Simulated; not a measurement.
The input, for the program:

```yaml
crystal:
  periodic: [false, false, false]
  atoms:
    - {symbol: Ge, position_ang: [-0.000004, -0.160430, 2.081234]}
    - {symbol: C, position_ang: [0.000037, -0.167331, 0.306926]}
    - {symbol: O, position_ang: [-0.000016, -0.271400, -0.979246]}
    - {symbol: H, position_ang: [-0.000016, 0.599161, -1.408914]}
basis:
  gaussian: {orbitals: cc-pVDZ}
magnetization: {spin_polarized: false, initial_magnetization: 1}
correlation: {method: mp2, electrons: outside_noble_gas}
output: {forces: true}
```

```sh
$ dft run in.yaml --threads 1 --pin off --events-out ev --progress --plain --max-ram 2393MiB
```

Log:

```
635 factors; integrals over basis functions are off by at most 1.1e-3 eV
mean field evaluation 1: about -59551.9275 eV, gradient 2.0e1 eV
mean field evaluation 2: about -59551.9766 eV, gradient 2.0e1 eV
mean field evaluation 4: about -59553.1037 eV, gradient 3.9e0 eV
mean field evaluation 8: about -59553.1599 eV, gradient 5.3e-1 eV
mean field evaluation 16: about -59553.1635 eV, gradient 1.4e-6 eV
mean field evaluation 32: about -59553.1607 eV, gradient 2.7e-1 eV
mean field -59553.16346175 eV, -2188.5383906354 hartree, gradient 1.4e-6 eV, S^2 0.750000; 6 other end points of the search recorded, 0 dependent functions left out
mean field evaluation 64: about -59553.1667 eV, gradient 2.6e0 eV
mean field evaluation 96: about -59553.3776 eV, gradient 7.7e-2 eV
mean field evaluation 128: about -59553.1555 eV, gradient 8.1e-2 eV
16 core orbitals not correlated: weight in the atoms' cores, before any rotation towards them, 0.998 or more for the frozen orbitals, at most 0.001 for the correlated occupied ones
reference -59553.16346175 eV, -2188.5383906354 hartree; 8, 7 occupied and 36, 37 virtual orbitals, 635 factors
second order -10.35444218 eV of doubles, -0.03742258 eV of singles
the calculation of the forces begins
Total energy: -59563.55532651 eV, -2188.9202846215 hartree
Atom 0 at    -0.000004    -0.160430     2.081234 Å, force     0.000028     0.036665     0.980842 eV/Å
Atom 1 at     0.000037    -0.167331     0.306926 Å, force    -0.000055     0.133437    -0.080358 eV/Å
Atom 2 at    -0.000016    -0.271400    -0.979246 Å, force     0.000015    -0.504014    -0.946297 eV/Å
Atom 3 at    -0.000016     0.599161    -1.408914 Å, force     0.000013     0.333912     0.045813 eV/Å
Dipole moment:    -0.000009     0.297017    -0.447518 e Å
```

Forces (eV/Å):
```
Ge   0.000  0.037  0.981
C    0.000  0.133 -0.080
O    0.000 -0.504 -0.946
H    0.000  0.334  0.046
```

Ran on 1 thread of Arm Neoverse V2, shared host: 5.5 s wall, 0.13 GiB peak host memory.
